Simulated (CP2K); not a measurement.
# MNDO run of SiHF (SMILES F[SiH])

Aim: the vertical ionisation energy of SiHF at MNDO, from 2 runs. 

Program for the calculation: CP2K 2026.2.

3 further runs of the same task are left out: 3 set aside as unsound or not needed.

### 1 The structure to begin with

SiHF has 3 atoms, charge 0, and is taken as a singlet. SMILES: `F[SiH]`. The shape is that of a PBE0-D4/def2-TZVP optimisation.

Bond lengths: F1–Si2 1.612 Å, Si2–H3 1.541 Å. Angles: F1–Si2–H3 96.3°.

### 2 Energy and forces at MNDO

File gas.inp:

```
&GLOBAL
    PROJECT_NAME gas
    RUN_TYPE ENERGY_FORCE
    PRINT_LEVEL MEDIUM
&END GLOBAL

&FORCE_EVAL
    METHOD QS
    &DFT
        &QS
            METHOD MNDO
            EPS_DEFAULT 1.0E-10
            &SE
                &COULOMB
                    CUTOFF [angstrom] 50
                    RC_RANGE [angstrom] 0
                &END COULOMB
                &EXCHANGE
                    CUTOFF [angstrom] 50
                    RC_RANGE [angstrom] 0
                &END EXCHANGE
            &END SE
        &END QS
        &POISSON
            PERIODIC NONE
            POISSON_SOLVER ANALYTIC
        &END POISSON
        &SCF
            SCF_GUESS ATOMIC
            EPS_SCF 1.0E-07
            MAX_SCF 100
            &DIAGONALIZATION
                ALGORITHM STANDARD
            &END DIAGONALIZATION
            &MIXING
                METHOD DIRECT_P_MIXING
                ALPHA 0.4
            &END MIXING
        &END SCF
        ! extra output
        &PRINT
            &MOMENTS
                PERIODIC F
                REFERENCE COM
                MAX_MOMENT 1
            &END MOMENTS
            &MO ON
                ENERGIES T
                OCCUPATION_NUMBERS T
                NDIGITS 6
                &EACH
                    QS_SCF 0
                &END EACH
                ADD_LAST NUMERIC
            &END MO
            &HIRSHFELD OFF
            &END HIRSHFELD
        &END PRINT
    &END DFT
    ! atoms, cell and kinds
    &SUBSYS
        &CELL
            ABC 18 17.3 17
            PERIODIC NONE
        &END CELL
        &COORD
            F      8.008700     8.719000     7.991200
            Si     9.285700     9.324000     8.767300
            H      9.991300     7.976000     9.008800
        &END COORD
    &END SUBSYS
    &PRINT
        &FORCES ON
        &END FORCES
    &END PRINT
&END FORCE_EVAL
```

Command:

```bash
OMP_NUM_THREADS=1 cp2k.psmp -i gas.inp > gas.out 2>&1
```

What it wrote:

```text
CP2K| version string:                                       CP2K version 2026.2
 CP2K| Input file name                                                   gas.inp

 GLOBAL| Basis set file name                                           BASIS_SET
 GLOBAL| Potential file name                                           POTENTIAL
 GLOBAL| Coordinate file name                                      __STD_INPUT__
 GLOBAL| Method name                                                        CP2K
 GLOBAL| Project name                                                        gas
 GLOBAL| Run type                                                   ENERGY_FORCE
 GLOBAL| FFT library                                                       FFTW3
 GLOBAL| Diagonalization library                                       ScaLAPACK
 GLOBAL| Global print level                                               MEDIUM
 GLOBAL| Total number of message passing processes                             1
 GLOBAL| Number of threads for this process                                    1
 GLOBAL| CPU model name                                                  UNKNOWN

 CELL| Volume [angstrom^3]:                                          5293.800000
 CELL| Vector a [angstrom]:      18.000     0.000     0.000   |a| =    18.000000
 CELL| Vector b [angstrom]:       0.000    17.300     0.000   |b| =    17.300000
 CELL| Vector c [angstrom]:       0.000     0.000    17.000   |c| =    17.000000
 CELL| Angle (b,c), alpha [degree]:                                    90.000000
 CELL| Angle (a,c), beta  [degree]:                                    90.000000
 CELL| Angle (a,b), gamma [degree]:                                    90.000000
 CELL| Numerically orthorhombic:                                             YES
 CELL| Periodicity                                                          NONE

 GENERATE|  Preliminary Number of Bonds generated:                             0
 GENERATE|  Achieved consistency in connectivity generation.

                                   2008 - 2015

 SEMIEMPIRICAL|                             Coulomb Integral cutoff/taper values
 SEMIEMPIRICAL| Cutoff [a.u.]                                             94.486
 SEMIEMPIRICAL| Taper  [a.u.]                                             94.486
 SEMIEMPIRICAL| Range  [a.u.]                                              0.000

 SEMIEMPIRICAL|                            Exchange Integral cutoff/taper values
 SEMIEMPIRICAL| Cutoff [a.u.]                                             94.486
 SEMIEMPIRICAL| Taper  [a.u.]                                             94.486
 SEMIEMPIRICAL| Range  [a.u.]                                              0.000

 ATOMIC KIND INFORMATION

  1. Atomic kind: F                                     Number of atoms:       1

     Orbital Basis Set                                           Fluorine_STO-6G

       Number of orbital shell sets:                                           2
       Number of orbital shells:                                               2
       Number of primitive Cartesian functions:                               12
       Number of Cartesian basis functions:                                    4
       Number of spherical basis functions:                                    4
       Norm type:                                                              2

     AE Potential information for                                       Fluorine
       Gaussian exponent of the core charge distribution:               3.858025
       Electronic configuration (s p d ...):                       2   5   0   0

  2. Atomic kind: Si                                    Number of atoms:       1

     Orbital Basis Set                                            Silicon_STO-6G

       Number of orbital shell sets:                                           2
       Number of orbital shells:                                               2
       Number of primitive Cartesian functions:                               12
       Number of Cartesian basis functions:                                    4
       Number of spherical basis functions:                                    4
       Norm type:                                                              2

     AE Potential information for                                        Silicon
       Gaussian exponent of the core charge distribution:               1.623245
       Electronic configuration (s p d ...):                       2   2   0   0

  3. Atomic kind: H                                     Number of atoms:       1

     Orbital Basis Set                                           Hydrogen_STO-6G

       Number of orbital shell sets:                                           1
       Number of orbital shells:                                               1
       Number of primitive Cartesian functions:                                6
       Number of Cartesian basis functions:                                    1
       Number of spherical basis functions:                                    1
       Norm type:                                                              2

     AE Potential information for                                       Hydrogen
       Gaussian exponent of the core charge distribution:              12.500000
       Electronic configuration (s p d ...):                       1   0   0   0

 MOLECULE KIND INFORMATION

 All atoms are their own molecule, skipping detailed information

 TOTAL NUMBERS AND MAXIMUM NUMBERS

  Total number of            - Atomic kinds:                                   3
                             - Atoms:                                          3
                             - Shell sets:                                     5
                             - Shells:                                         5
                             - Primitive Cartesian functions:                 30
                             - Cartesian basis functions:                      9
                             - Spherical basis functions:                      9

  Maximum angular momentum of the orbital basis functions:                     1

 MODULE QUICKSTEP: ATOMIC COORDINATES IN ANGSTROM

   Atom Kind Element         X             Y             Z       Z(eff)     Mass
      1    1 F     9      8.008700      8.719000      7.991200   7.0000  18.9984
      2    2 Si   14      9.285700      9.324000      8.767300   4.0000  28.0855
      3    3 H     1      9.991300      7.976000      9.008800   1.0000   1.0079

 SCF PARAMETERS         Density guess:                                    ATOMIC
                        --------------------------------------------------------
                        max_scf:                                             100
                        max_scf_history:                                       0
                        max_diis:                                              4
                        --------------------------------------------------------
                        eps_scf:                                        1.00E-07
                        eps_scf_history:                                0.00E+00
                        eps_diis:                                       1.00E-01
                        eps_eigval:                                     1.00E-05
                        --------------------------------------------------------
                        level_shift [a.u.]:                             0.000000
                        --------------------------------------------------------
                        Mixing method:                           DIRECT_P_MIXING
                        --------------------------------------------------------
                        No outer SCF

 PW_GRID| Information for grid number                                          1
 PW_GRID| Cutoff [a.u.]                                                      1.0
 PW_GRID| spherical cutoff:                                                   NO
 PW_GRID|   Bounds   1             -7       7                Points:          15
 PW_GRID|   Bounds   2             -7       7                Points:          15
 PW_GRID|   Bounds   3             -7       7                Points:          15
 PW_GRID| Volume element (a.u.^3)   10.58         Volume (a.u.^3)     35724.3336
 PW_GRID| Grid span                                                    FULLSPACE

 POISSON| Solver                                                        ANALYTIC
 POISSON| Periodicity                                                       NONE

 Extrapolation method: initial_guess

 Number of electrons:                                                         12
 Number of occupied orbitals:                                                  6
 Number of molecular orbitals:                                                 6

 Number of orbital functions:                                                  9
 Number of independent orbital functions:                                      9

 SCF WAVEFUNCTION OPTIMIZATION

  Step     Update method      Time    Convergence         Total energy    Change
  ------------------------------------------------------------------------------
     1 P_Mix/Diag. 0.40E+00    0.0     0.89442080       -19.6768548305 -1.97E+01
     2 P_Mix/Diag. 0.40E+00    0.0     0.51299498       -20.2374063320 -5.61E-01
     3 P_Mix/Diag. 0.40E+00    0.0     0.29380044       -20.6422629294 -4.05E-01
     4 P_Mix/Diag. 0.40E+00    0.0     0.16739674       -20.9113353605 -2.69E-01
     5 P_Mix/Diag. 0.40E+00    0.0     0.09531448       -21.0827647431 -1.71E-01
     6 DIIS/Diag.  0.46E-02    0.0     0.09505450       -21.1894645962 -1.07E-01
     7 DIIS/Diag.  0.76E-03    0.0     0.00203197       -21.3558387277 -1.66E-01
     8 DIIS/Diag.  0.82E-03    0.0     0.01413594       -21.3558391847 -4.57E-07
     9 DIIS/Diag.  0.32E-02    0.0     0.01161616       -21.3557815518  5.76E-05
    10 DIIS/Diag.  0.22E-03    0.0     0.00079709       -21.3558416762 -6.01E-05
    11 DIIS/Diag.  0.94E-05    0.0     0.00003817       -21.3558419806 -3.04E-07
    12 DIIS/Diag.  0.10E-05    0.0     0.00000393       -21.3558419813 -6.58E-10
    13 DIIS/Diag.  0.39E-06    0.0     0.00000123       -21.3558419813 -7.00E-12
    14 DIIS/Diag.  0.13E-06    0.0     0.00000021       -21.3558419813 -1.10E-12
    15 DIIS/Diag.  0.97E-07    0.0     0.00000007       -21.3558419813 -9.95E-14

  *** SCF run converged in    15 steps ***

  Core-core repulsion energy [eV]:                            279.54103752936925
  Core Hamiltonian energy [eV]:                              -978.93067743011079
  Two-electron integral energy [eV]:                          236.53525233448414
  Electronic energy [eV]:                                    -860.66305126286875

  Total energy [eV]:                                         -581.12201373349944

  Atomic reference energy [eV]:                               579.20821813036287
  Heat of formation [kcal/mol]:                               -44.13317854327202

 MO| EIGENVALUES AND OCCUPATION NUMBERS
 MO|
 MO|  Index      Eigenvalue [a.u.]        Eigenvalue [eV]             Occupation
 MO|      1              -1.570772             -42.742884               2.000000
 MO|      2              -0.612049             -16.654699               2.000000
 MO|      3              -0.555213             -15.108108               2.000000
 MO|      4              -0.548025             -14.912515               2.000000
 MO|      5              -0.503521             -13.701511               2.000000
 MO|      6              -0.300987              -8.190263               2.000000
 MO| Sum:                                                              12.000000
 MO| E(Fermi):           -0.300987 a.u.         -8.190263 eV

 POPULATION ANALYSIS

  # Atom   Element   Kind        Atomic population                    Net charge
       1      F         1                 7.511627                     -0.511627
       2      Si        2                 2.992644                      1.007356
       3      H         3                 1.495729                     -0.495729
 # Total charge                          12.000000                      0.000000

 SE_DIPOLE| Dipole type                                             non-periodic
 SE_DIPOLE| Moment [a.u.]          -0.26579334      -0.53799866      -0.20742286
 SE_DIPOLE| Moment [Debye]         -0.67557923      -1.36745606      -0.52721628
 SE_DIPOLE| Derivative [a.u.]       0.00000000       0.00000000       0.00000000

 ENERGY| Total FORCE_EVAL ( QS ) energy [hartree]            -21.355841981314185

 FORCES| Atomic forces [hartree/bohr]
 FORCES|   Atom     x               y               z               |f|
 FORCES|      1  2.63911639E-02  1.52178427E-02  1.63415783E-02   3.45705575E-02
 FORCES|      2 -9.21956239E-03 -5.29359375E-02 -1.10114700E-02   5.48494876E-02
 FORCES|      3 -1.71716015E-02  3.77180949E-02 -5.33010830E-03   4.17843109E-02
 FORCES| Sum    -2.22044605E-16  0.00000000E+00  2.77555756E-17
 FORCES| Total atomic force                                       2.23772605E-16

 MEMORY| Estimated peak process memory [MiB]                                 138

 -------------------------------------------------------------------------------
 ----                             MULTIGRID INFO                            ----
 -------------------------------------------------------------------------------
 total grid count     :           930              cutoff [a.u.]            1.00

 -------------------------------------------------------------------------------
 -                                                                             -
 -                                T I M I N G                                  -
 -                                                                             -
 -------------------------------------------------------------------------------
 SUBROUTINE                       CALLS  ASD         SELF TIME        TOTAL TIME
                                MAXIMUM       AVERAGE  MAXIMUM  AVERAGE  MAXIMUM
 CP2K                                 1  1.0    0.002    0.002    0.022    0.022
 qs_forces                            1  2.0    0.000    0.000    0.016    0.016
 qs_energies                          1  3.0    0.000    0.000    0.016    0.016
 scf_env_do_scf                       1  4.0    0.000    0.000    0.015    0.015
 scf_env_do_scf_inner_loop           15  5.0    0.001    0.001    0.015    0.015
 qs_scf_new_mos                      15  6.0    0.000    0.000    0.010    0.010
 calculate_dm_sparse                 15  7.0    0.000    0.000    0.006    0.006
 cp_dbcsr_plus_fm_fm_t               15  8.0    0.000    0.000    0.006    0.006
 dbcsr_multiply_generic              15  9.0    0.000    0.000    0.005    0.005
 rebuild_ks_matrix                   16  6.8    0.000    0.000    0.003    0.003
 build_se_fock_matrix                16  7.8    0.000    0.000    0.003    0.003
 qs_ks_update_qs_env                 15  6.0    0.000    0.000    0.003    0.003
 qs_init_subsys                       1  2.0    0.000    0.000    0.003    0.003
 build_fock_matrix_coulomb           16  8.8    0.000    0.000    0.003    0.003
 make_m2s                            30 10.0    0.000    0.000    0.002    0.002
 -------------------------------------------------------------------------------

 -------------------------------------------------------------------------------
```

It took 0.26 s on 1 thread of Arm Neoverse V1, shared host.

[end of part 1 of 2]
